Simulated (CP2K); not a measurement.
# C3H5ClF2 (1-chloro-2,2-difluoropropane) at PM3

Aim: the vertical ionisation energy of C3H5ClF2 (1-chloro-2,2-difluoropropane) at PM3, from 2 runs. 

Program for the calculation: CP2K 2026.2.

4 further runs of the same task are left out: 1 that didn't finish, 3 set aside as unsound or not needed.

## Step 1: The molecule

C3H5ClF2: 11 atoms, total charge 0, spin state singlet. As SMILES, `CC(F)(F)CCl`. Geometry: a rough force-field guess. This is one conformer, not always the lowest.

Bond lengths: C1–C2 1.465 Å, C2–F3 1.358 Å, C2–F4 1.372 Å, C2–C5 1.529 Å, C5–Cl6 1.804 Å, C1–H7 1.082 Å, C1–H8 1.095 Å, C1–H9 1.168 Å, C5–H10 1.057 Å, C5–H11 1.114 Å. Some angles: C1–C2–F3 109.2°, C1–C2–F4 108.8°, C1–C2–C5 115.0°, F3–C2–F4 107.4°, F3–C2–C5 111.5°, F4–C2–C5 104.6°, C2–C5–Cl6 113.2°, C2–C1–H7 111.7°, C2–C1–H8 113.8°, C2–C1–H9 109.8°.

## Step 2: The energy at PM3

The input, gas.inp:

```
&GLOBAL
   PROJECT gas
   RUN_TYPE ENERGY
   PRINT_LEVEL MEDIUM
&END GLOBAL

&FORCE_EVAL
   METHOD Quickstep
   &DFT
      &QS
         METHOD PM3
         EPS_DEFAULT 1.0E-10
         &SE
            &COULOMB
               CUTOFF [angstrom] 50
               RC_RANGE [angstrom] 0
            &END COULOMB
            &EXCHANGE
               CUTOFF [angstrom] 50
               RC_RANGE [angstrom] 0
            &END EXCHANGE
         &END SE
      &END QS
      &POISSON
         PERIODIC NONE
         POISSON_SOLVER ANALYTIC
      &END POISSON
      &SCF
         SCF_GUESS ATOMIC
         EPS_SCF 1.0E-07
         MAX_SCF 150
         &DIAGONALIZATION
            ALGORITHM STANDARD
         &END DIAGONALIZATION
         &MIXING
            METHOD DIRECT_P_MIXING
            ALPHA 0.4
         &END MIXING
      &END SCF
      # extra output
      &PRINT
         &MOMENTS
            PERIODIC F
            REFERENCE COM
            MAX_MOMENT 1
         &END MOMENTS
         &MO ON
            ENERGIES T
            OCCUPATION_NUMBERS T
            NDIGITS 6
            &EACH
               QS_SCF 0
            &END EACH
            ADD_LAST NUMERIC
         &END MO
         &HIRSHFELD OFF
         &END HIRSHFELD
      &END PRINT
   &END DFT
   &SUBSYS
      &CELL
         ABC 15.9 15.9 15.2
         PERIODIC NONE
      &END CELL
      &COORD
         C     -1.132200    -0.278400    -0.519900
         C     -0.045800    -0.376700     0.457300
         F     -0.514000    -0.024200     1.682200
         F      0.362400    -1.684100     0.535100
         C      1.219500     0.401800     0.096600
         Cl     0.941400     2.177100    -0.059000
         H     -1.972100    -0.903200    -0.248000
         H     -0.822300    -0.492000    -1.548000
         H     -1.582400     0.798900    -0.503100
         H      1.657100     0.046700    -0.797200
         H      1.953900     0.277100     0.924400
      &END COORD
      &TOPOLOGY
         &CENTER_COORDINATES
         &END CENTER_COORDINATES
      &END TOPOLOGY
   &END SUBSYS
&END FORCE_EVAL
```

On the command line:

```console
$ OMP_NUM_THREADS=1 cp2k.psmp -i gas.inp > gas.out 2>&1
```

What it wrote:

```text
CP2K| version string:                                       CP2K version 2026.2
[...]
 GLOBAL| Method name                                                        CP2K
[...]
 GLOBAL| Run type                                                         ENERGY
[...]
                             - Atoms:                                         11
[...]
                             - Spherical basis functions:                     29
[...]
 Number of electrons:                                                         38
[...]
     1 P_Mix/Diag. 0.40E+00    0.0     0.79412034       -52.7572609453 -5.28E+01
[...]
    22 DIIS/Diag.  0.52E-07    0.0     0.00000010       -59.9209248213  5.68E-14
  *** SCF run converged in    22 steps ***
  Core-core repulsion energy [eV]:                           3428.84433954199676
  Core Hamiltonian energy [eV]:                             -2654.46665838582203
  Two-electron integral energy [eV]:                        -4809.81793501512038
  Electronic energy [eV]:                                   -5059.37562589338268
  Total energy [eV]:                                        -1630.53128635138569
  Atomic reference energy [eV]:                              1625.70931847003726
  Heat of formation [kcal/mol]:                              -111.19722978185220
[...]
 SE_DIPOLE| Moment [Debye]         -0.09719798      -0.12632039       1.54324940
 SE_DIPOLE| Derivative [a.u.]       0.00000000       0.00000000       0.00000000
 ENERGY| Total FORCE_EVAL ( QS ) energy [hartree]            -59.920924821268372
[...]
```

Run time: 1.2 s. Hardware: 1 thread of AMD EPYC 7R43 (Zen 3), shared host; peak memory 0.18 GiB.

## Step 3: The doublet cation

The input, job.inp:

```
&GLOBAL
   PROJECT job
   RUN_TYPE ENERGY
   PRINT_LEVEL MEDIUM
&END GLOBAL

&FORCE_EVAL
   METHOD QS
   &DFT
      CHARGE 1
      MULTIPLICITY 2
      UNRESTRICTED_KOHN_SHAM T
      &QS
         METHOD PM3
         EPS_DEFAULT 1.0E-10
         &SE
            &COULOMB
               CUTOFF [angstrom] 50
               RC_RANGE [angstrom] 0
            &END COULOMB
            &EXCHANGE
               CUTOFF [angstrom] 50
               RC_RANGE [angstrom] 0
            &END EXCHANGE
         &END SE
      &END QS
      &POISSON
         PERIODIC NONE
         POISSON_SOLVER ANALYTIC
      &END POISSON
      &SCF
         SCF_GUESS ATOMIC
         EPS_SCF 1.0E-07
         MAX_SCF 40
         &OT
            MINIMIZER CG
            PRECONDITIONER FULL_SINGLE_INVERSE
         &END OT
         &OUTER_SCF
            EPS_SCF 1.0E-07
            MAX_SCF 10
         &END OUTER_SCF
      &END SCF
      &PRINT
         &MOMENTS
            PERIODIC F
            REFERENCE COM
            MAX_MOMENT 1
         &END MOMENTS
         &MO_CUBES
            NLUMO 3
            NHOMO -1
            WRITE_CUBE F
         &END MO_CUBES
         &HIRSHFELD OFF
         &END HIRSHFELD
      &END PRINT
   &END DFT
   &SUBSYS
      &CELL
         ABC 15.9 15.9 15.2
         PERIODIC NONE
      &END CELL
      &COORD
         C     -1.132200    -0.278400    -0.519900
         C     -0.045800    -0.376700     0.457300
         F     -0.514000    -0.024200     1.682200
         F      0.362400    -1.684100     0.535100
         C      1.219500     0.401800     0.096600
         Cl     0.941400     2.177100    -0.059000
         H     -1.972100    -0.903200    -0.248000
         H     -0.822300    -0.492000    -1.548000
         H     -1.582400     0.798900    -0.503100
         H      1.657100     0.046700    -0.797200
         H      1.953900     0.277100     0.924400
      &END COORD
      &TOPOLOGY
         &CENTER_COORDINATES
         &END CENTER_COORDINATES
      &END TOPOLOGY
   &END SUBSYS
&END FORCE_EVAL
```

On the command line:

```console
$ OMP_NUM_THREADS=1 cp2k.psmp -i job.inp -o job.out
```

What it wrote:

```text
CP2K| version string:                                       CP2K version 2026.2
[...]
 GLOBAL| Method name                                                        CP2K
[...]
 GLOBAL| Run type                                                         ENERGY
[...]
                             - Atoms:                                         11
[...]
                             - Spherical basis functions:                     29
[...]
 Number of electrons:                                                         19
[...]
     1 OT CG       0.80E-01    0.0     0.15006910       -53.0313603159 -5.30E+01
[...]
    16 OT CG       0.24E+00    0.0     0.00000009       -59.5312305012 -4.21E-12
  *** SCF run converged in    16 steps ***
  Core-core repulsion energy [eV]:                           3428.84433954199676
  Core Hamiltonian energy [eV]:                             -2602.78603496362120
  Two-electron integral energy [eV]:                        -4891.97093839978243
  Electronic energy [eV]:                                   -5048.77150416351196
  Total energy [eV]:                                        -1619.92716462151543
  Atomic reference energy [eV]:                              1625.70931847003726
  Heat of formation [kcal/mol]:                               133.33964595970795
[...]
 SE_DIPOLE| Moment [Debye]         -3.15081289      -7.33245122       3.21470075
 SE_DIPOLE| Derivative [a.u.]       0.00000000       0.00000000       0.00000000
 *** WARNING in qs_scf_post_se.F:140 :: Printing of MO cube files not ***
 *** implemented for Semi-Empirical method.                           ***
 ENERGY| Total FORCE_EVAL ( QS ) energy [hartree]            -59.531230501208455
[...]
```

It took 4.2 s on 1 thread of AMD EPYC 7R43 (Zen 3), shared host; peak memory 0.18 GiB.

## Step 4: Results

At PM3:

| quantity | value |
| --- | --- |
| singlet C3H5ClF2: total energy | -59.92092 Eh |
| singlet C3H5ClF2: dipole moment | 1.55 D |
| singlet C3H5ClF2: HOMO energy | -10.82 eV |
| singlet C3H5ClF2: heat of formation | -111.2 kcal/mol |
| doublet cation: total energy | -59.53123 Eh |
| doublet cation: heat of formation | 133.3 kcal/mol |
| vertical ionisation energy (to the doublet cation) | 10.604 eV |

In words: Removing an electron at fixed nuclei costs 10.60 eV (245 kcal/mol).
